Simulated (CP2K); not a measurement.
# UHF/STO-3G run of CF3 (trifluoromethyl radical)

What is the vertical ionisation energy of CF3 (trifluoromethyl radical) at UHF/STO-3G? 

Program for the calculation: CP2K 2026.2.

1 further run of the same task is left out (set aside as unsound or not needed).

### 1 The system as given

CF3 has 4 atoms, charge 0, and is taken as a doublet. SMILES: `F[C](F)F`. The coordinates come from a PBE0-D4/def2-TZVP relaxation.

Bond lengths: F1–C2 1.313 Å, C2–F3 1.313 Å, C2–F4 1.313 Å. Angles: F1–C2–F3 111.4°, F1–C2–F4 111.4°, F3–C2–F4 111.4°.

### 2 A single-point energy at UHF/STO-3G

Input file molecule.inp:

```
&GLOBAL
 PROJECT_NAME molecule
 RUN_TYPE ENERGY
 PRINT_LEVEL MEDIUM
&END GLOBAL

&FORCE_EVAL
 METHOD QS
 &DFT
  BASIS_SET_FILE_NAME ./sto_3g.basis
  POTENTIAL_FILE_NAME POTENTIAL
  MULTIPLICITY 2
  UNRESTRICTED_KOHN_SHAM T
  &QS
   METHOD GAPW
   EPS_DEFAULT 1.0E-10
  &END QS
  &MGRID
   CUTOFF 280
   REL_CUTOFF 50
   NGRIDS 4
  &END MGRID
  &POISSON
   PERIODIC NONE
   POISSON_SOLVER MULTIPOLE
  &END POISSON
  &SCF
   SCF_GUESS ATOMIC
   EPS_SCF 1.0E-07
   MAX_SCF 80
   ADDED_MOS 10
   &DIAGONALIZATION
    ALGORITHM STANDARD
   &END DIAGONALIZATION
   &MIXING
    METHOD DIRECT_P_MIXING
    ALPHA 0.4
   &END MIXING
  &END SCF
  &XC
   &XC_FUNCTIONAL NONE
   &END XC_FUNCTIONAL
   &HF
    FRACTION 1
    &SCREENING
     EPS_SCHWARZ 1.0E-10
    &END SCREENING
    &MEMORY
     MAX_MEMORY 1050
    &END MEMORY
   &END HF
  &END XC
  &PRINT
   &MOMENTS
    PERIODIC F
    REFERENCE COM
    MAX_MOMENT 1
   &END MOMENTS
   &MO ON
    ENERGIES T
    OCCUPATION_NUMBERS T
    NDIGITS 6
    &EACH
     QS_SCF 0
    &END EACH
    ADD_LAST NUMERIC
   &END MO
   &LOWDIN ON
   &END LOWDIN
   &HIRSHFELD OFF
   &END HIRSHFELD
  &END PRINT
 &END DFT
 &SUBSYS
  &CELL
   ABC 8.9 9.1 7.6
   PERIODIC NONE
  &END CELL
  &COORD
   SCALED T
   F    0.39402247   0.50083516   0.53632237
   C    0.52750562   0.49156044   0.46367763
   F    0.60597753   0.38327473   0.53130921
   F    0.60026966   0.61672527   0.47430921
  &END COORD
  &KIND F
   BASIS_SET STO-3G
   POTENTIAL ALL
   LEBEDEV_GRID 194
   RADIAL_GRID 100
  &END KIND
  &KIND C
   BASIS_SET STO-3G
   POTENTIAL ALL
   LEBEDEV_GRID 194
   RADIAL_GRID 100
  &END KIND
 &END SUBSYS
&END FORCE_EVAL
```

The run is started by

```console
$ OMP_NUM_THREADS=1 cp2k.psmp -i molecule.inp > molecule.out 2>&1
```

The program printed:

```text
CP2K| version string:                                       CP2K version 2026.2
[...]
 GLOBAL| Method name                                                        CP2K
[...]
 GLOBAL| Run type                                                         ENERGY
[...]
 *** WARNING in qs_environment.F:2191 :: More ADDED_MOs requested for beta ***
 *** spin than available.                                                  ***
 *** WARNING in qs_environment.F:2210 :: More added MOs requested than     ***
 *** available. The full set of unoccupied MOs will be used. Use           ***
 *** 'ADDED_MOS -1' to always use all available MOs and to get rid of this ***
[...]
 DFT| Spin unrestricted (spin-polarized) Kohn-Sham calculation               UKS
 DFT| Multiplicity                                                             2
[...]
 DFT| Charge                                                                   0
[...]
 QS| Method:                                                                GAPW
[...]
 QS| Density cutoff [a.u.]:                                                140.0
[...]
 QS| Relative density cutoff [a.u.]:                                        25.0
[...]
                             - Atoms:                                          4
[...]
                             - Spherical basis functions:                     20
[...]
 Number of electrons:                                                         17
[...]
     1 P_Mix/Diag. 0.40E+00    0.3     0.66696811      -331.4384669652 -3.31E+02
[...]
    20 DIIS/Diag.  0.92E-07    0.2     0.00000006      -331.4736535673 -1.71E-13
  *** SCF run converged in    20 steps ***
[...]
  Overlap energy of the core charge distribution:               0.00000010947170
  Self energy of the core charge distribution:               -342.80291567344574
  Core Hamiltonian energy:                                    -18.10345094045357
  Hartree energy:                                              49.55334740892592
  Exchange-correlation energy:                                  0.00000000000000
  Hartree-Fock Exchange energy:                               -35.91659441714123
[...]
  Ideal and single determinant S**2 :                    0.750000       0.754429
[...]
                     Mulliken Population Analysis
 #  Atom  Element  Kind  Atomic population (alpha,beta) Net charge  Spin moment
       1     F        1         4.607146     4.535456    -0.142602     0.071689
       2     C        2         3.178563     2.393674     0.427763     0.784889
       3     F        1         4.607123     4.535407    -0.142530     0.071715
       4     F        1         4.607169     4.535462    -0.142631     0.071706
 # Total charge and spin       17.000000    16.000000    -0.000000     1.000000
[...]
  Dipole moment [Debye]
    X= -0.4584422E-01 Y= -0.7014818E-01 Z= -0.3336794E+00  Total=      0.3440412
 ENERGY| Total FORCE_EVAL ( QS ) energy [hartree]           -331.473653567299948
[...]
```

Run time: 4.5 s. Hardware: 1 thread of Arm Neoverse V2, shared host; peak memory 0.38 GiB.

### 3 The singlet cation at the same level

Input file qs.inp:

```
&GLOBAL
  PROJECT qs
  RUN_TYPE ENERGY
  PRINT_LEVEL MEDIUM
&END GLOBAL

&FORCE_EVAL
  METHOD QUICKSTEP
  &DFT
    BASIS_SET_FILE_NAME ./sto_3g.basis
    POTENTIAL_FILE_NAME POTENTIAL
    CHARGE 1
    MULTIPLICITY 1
    &QS
      METHOD GAPW
      EPS_DEFAULT 1.0E-10
    &END QS
    # plane-wave cutoff in Ry
    &MGRID
      CUTOFF 280
      REL_CUTOFF 50
      NGRIDS 4
    &END MGRID
    # isolated system
    &POISSON
      PERIODIC NONE
      POISSON_SOLVER MULTIPOLE
    &END POISSON
    # SCF settings
    &SCF
      SCF_GUESS ATOMIC
      EPS_SCF 1.0E-07
      MAX_SCF 80
      ADDED_MOS 3
      &DIAGONALIZATION
        ALGORITHM STANDARD
      &END DIAGONALIZATION
      &MIXING
        METHOD DIRECT_P_MIXING
        ALPHA 0.4
      &END MIXING
    &END SCF
    # functional
    &XC
      &XC_FUNCTIONAL NONE
      &END XC_FUNCTIONAL
      &HF
        FRACTION 1
        &SCREENING
          EPS_SCHWARZ 1.0E-10
          SCREEN_ON_INITIAL_P F
        &END SCREENING
        &INTERACTION_POTENTIAL
          POTENTIAL_TYPE COULOMB
        &END INTERACTION_POTENTIAL
        &MEMORY
          MAX_MEMORY 1050
        &END MEMORY
      &END HF
    &END XC
    # extra output
    &PRINT
      &MOMENTS
        PERIODIC F
        REFERENCE COM
        MAX_MOMENT 1
      &END MOMENTS
      &MO ON
        ENERGIES T
        OCCUPATION_NUMBERS T
        NDIGITS 6
        &EACH
          QS_SCF 0
        &END EACH
        ADD_LAST NUMERIC
      &END MO
      &LOWDIN ON
      &END LOWDIN
      &HIRSHFELD OFF
      &END HIRSHFELD
    &END PRINT
  &END DFT
  # atoms, cell and kinds
  &SUBSYS
    &CELL
      ABC [angstrom] 8.9 9.1 7.6
      PERIODIC NONE
    &END CELL
    &COORD
      F     -1.227500     0.024900     0.265400
      C     -0.039500    -0.059500    -0.286700
      F      0.658900    -1.044900     0.227300
      F      0.608100     1.079500    -0.205900
    &END COORD
    &TOPOLOGY
      &CENTER_COORDINATES
      &END CENTER_COORDINATES
    &END TOPOLOGY
    &KIND F
      BASIS_SET STO-3G
      POTENTIAL ALL
      LEBEDEV_GRID 194
      RADIAL_GRID 100
    &END KIND
    &KIND C
      BASIS_SET STO-3G
      POTENTIAL ALL
      LEBEDEV_GRID 194
      RADIAL_GRID 100
    &END KIND
  &END SUBSYS
&END FORCE_EVAL
```

The run is started by

```console
$ OMP_NUM_THREADS=1 cp2k.psmp qs.inp > qs.out
```

The program printed:

```text
CP2K| version string:                                       CP2K version 2026.2
[...]
 GLOBAL| Method name                                                        CP2K
[...]
 GLOBAL| Run type                                                         ENERGY
[...]
 DFT| Spin restricted Kohn-Sham (RKS) calculation                            RKS
 DFT| Multiplicity                                                             1
[...]
 DFT| Charge                                                                   1
[...]
 QS| Method:                                                                GAPW
[...]
 QS| Density cutoff [a.u.]:                                                140.0
[...]
 QS| Relative density cutoff [a.u.]:                                        25.0
[...]
                             - Atoms:                                          4
[...]
                             - Spherical basis functions:                     20
[...]
 Number of electrons:                                                         32
[...]
     1 P_Mix/Diag. 0.40E+00    0.3     1.38337026      -325.2098773679 -3.25E+02
[...]
    16 DIIS/Diag.  0.12E-06    0.1     0.00000005      -331.1750621787  2.84E-13
  *** SCF run converged in    16 steps ***
[...]
  Overlap energy of the core charge distribution:               0.00000010947164
  Self energy of the core charge distribution:               -342.80291567344574
  Core Hamiltonian energy:                                    -20.80568937856713
  Hartree energy:                                              51.68946572531897
  Exchange-correlation energy:                                  0.00000000000000
  Hartree-Fock Exchange energy:                               -35.03712990105866
[...]
                     Mulliken Population Analysis
 #  Atom  Element  Kind  Atomic population                           Net charge
       1     F        1          8.924326                              0.075674
       2     C        2          5.227211                              0.772789
       3     F        1          8.924317                              0.075683
       4     F        1          8.924146                              0.075854
 # Total charge                             32.000000                  1.000000
[...]
  Dipole moment [Debye]
    X= -0.1970275E+00 Y= -0.2968412E+00 Z= -0.1432565E+01  Total=      1.4762040
 ENERGY| Total FORCE_EVAL ( QS ) energy [hartree]           -331.175062178698852
[...]
```

It took 2.5 s on 1 thread of Arm Neoverse V2, shared host; peak memory 0.37 GiB.

### 4 Outcome

At UHF/STO-3G:

| quantity | value |
| --- | --- |
| doublet CF3: total energy | -331.47365 Eh |
| doublet CF3: dipole moment | 0.34 D |
| doublet CF3: HOMO energy (highest over α and β) | -8.64 eV |
| doublet CF3: LUMO energy (lowest over α and β) | 7.00 eV |
| doublet CF3: ⟨S²⟩ | 0.754 |
| singlet cation: total energy | -331.17506 Eh |
| singlet cation: HOMO energy | -24.46 eV |
| singlet cation: LUMO energy | -7.38 eV |
| singlet cation: HOMO–LUMO gap | 17.08 eV |
| vertical ionisation energy (to the singlet cation) | 8.125 eV |

What this shows: The vertical ionisation energy comes to 8.13 eV (784 kJ/mol). In a minimal basis such a difference can be off by several eV, whatever the method.
